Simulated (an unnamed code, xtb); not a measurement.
Species: C₂F₂N, charge 0, multiplicity 2. It need not be the lowest isomer of its formula. 
Coordinates optimised at B3LYP-D3(BJ)/def2-TZVP (unnamed code):
```xyz
5

C      0.0052    -0.1703    -0.3333
C     -0.0105     0.1869     0.9993
F      1.1086    -0.1468    -1.0465
F     -1.0874    -0.1815    -1.0631
N     -0.0227     0.4078     2.1414
```
Charge 0, spin multiplicity 2.

Harmonic wavenumbers from GFN2-xTB (xtb, at its own minimum), cm⁻¹: 183, 244, 391, 425, 567, 786, 1224, 1410, 2235.

Problem. Give the harmonic wavenumbers at B3LYP-D3(BJ)/def2-TZVP (unnamed code, finite differences of forces, unscaled).

Solution. 154, 200, 385, 486, 601, 791, 1315, 1417, 2188 cm⁻¹. Zero-point energy 10.8 kcal/mol.

Problem. From these and the geometry, give the ideal-gas thermochemistry at 298.15 K and 1 atm (rigid rotor, harmonic oscillator).

Solution. Point group Cs, rotational symmetry number 1. Rotational constants 10.99, 4.079, 2.981 GHz. S(trans) 38.90, S(rot) 25.29, S(vib) 7.17, S(elec, spin only) 1.38, S 72.7 cal/(mol K). H(298) - H(0) 3.63 kcal/mol; G - E(el) -7.3 kcal/mol.
